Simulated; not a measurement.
Born–Oppenheimer molecular dynamics of ClFHSi (4 atoms, charge 0, multiplicity 2). It starts from a relaxed structure.

All numbers below come from an electronic-structure code, UKS PBE/def2-SVP.

```
ensemble        : NVT, Langevin thermostat
time step       : 0.25 fs
steps asked     : 150
set temperature : 500 K
friction        : 0.01 /fs
seed            : 689035
```

Frames 2.5 fs apart, positions in Å.

Velocities at 7.5 fs (Å/ps):

```
F 3.19 -1.96 7.24
Si -4.71 1.40 1.51
Cl 2.72 -1.01 -3.53
H -0.73 12.30 13.18
```

```xyz
4
Properties=species:S:1:pos:R:3 time_fs=7.5 energy_less_start_eV=0.035 T=308
F -1.031 -0.404 1.151
Si -0.301 -0.246 -0.305
Cl 1.797 -0.511 0.009
H -0.493 1.212 -0.691
4
Properties=species:S:1:pos:R:3 time_fs=10 energy_less_start_eV=0.057 T=268
F -1.026 -0.408 1.170
Si -0.312 -0.242 -0.301
Cl 1.802 -0.513 0.000
H -0.493 1.238 -0.660
4
Properties=species:S:1:pos:R:3 time_fs=12.5 energy_less_start_eV=0.071 T=313
F -1.020 -0.413 1.191
Si -0.322 -0.238 -0.296
Cl 1.805 -0.513 -0.011
H -0.484 1.240 -0.647
4
Properties=species:S:1:pos:R:3 time_fs=15 energy_less_start_eV=0.084 T=386
F -1.014 -0.418 1.212
Si -0.331 -0.231 -0.290
Cl 1.806 -0.516 -0.024
H -0.483 1.229 -0.648
4
Properties=species:S:1:pos:R:3 time_fs=17.5 energy_less_start_eV=0.099 T=486
F -1.003 -0.425 1.232
Si -0.340 -0.220 -0.281
Cl 1.808 -0.519 -0.038
H -0.483 1.224 -0.670
4
Properties=species:S:1:pos:R:3 time_fs=20 energy_less_start_eV=0.111 T=444
F -0.988 -0.431 1.252
Si -0.347 -0.212 -0.269
Cl 1.807 -0.521 -0.050
H -0.487 1.215 -0.720
4
Properties=species:S:1:pos:R:3 time_fs=22.5 energy_less_start_eV=0.125 T=454
F -0.974 -0.439 1.269
Si -0.352 -0.207 -0.255
Cl 1.802 -0.521 -0.062
H -0.502 1.189 -0.779
4
Properties=species:S:1:pos:R:3 time_fs=25 energy_less_start_eV=0.136 T=363
F -0.962 -0.445 1.286
Si -0.355 -0.204 -0.241
Cl 1.796 -0.519 -0.072
H -0.532 1.164 -0.820
4
Properties=species:S:1:pos:R:3 time_fs=27.5 energy_less_start_eV=0.127 T=371
F -0.950 -0.447 1.298
Si -0.356 -0.207 -0.227
Cl 1.784 -0.519 -0.083
H -0.571 1.156 -0.854
4
Properties=species:S:1:pos:R:3 time_fs=30 energy_less_start_eV=0.124 T=366
F -0.938 -0.449 1.307
Si -0.354 -0.210 -0.212
Cl 1.772 -0.520 -0.094
H -0.614 1.147 -0.884
4
Properties=species:S:1:pos:R:3 time_fs=32.5 energy_less_start_eV=0.117 T=407
F -0.924 -0.450 1.311
Si -0.352 -0.215 -0.197
Cl 1.761 -0.523 -0.105
H -0.658 1.116 -0.880
4
Properties=species:S:1:pos:R:3 time_fs=35 energy_less_start_eV=0.108 T=409
F -0.910 -0.453 1.315
Si -0.348 -0.221 -0.184
Cl 1.750 -0.526 -0.119
H -0.694 1.081 -0.840
```

Of the whole run (38 fs, mean temperature of the second half 404 K): The mean temperature of the second half is 19 % below the set value. A run of 0.037 ps of so small a system gives no equilibrium averages.

Time of the run: 2.9 min on 1 thread of Intel(R) Xeon(R) Platinum 8488C (Sapphire Rapids), with other jobs on the host, peak memory 0.13 GiB.
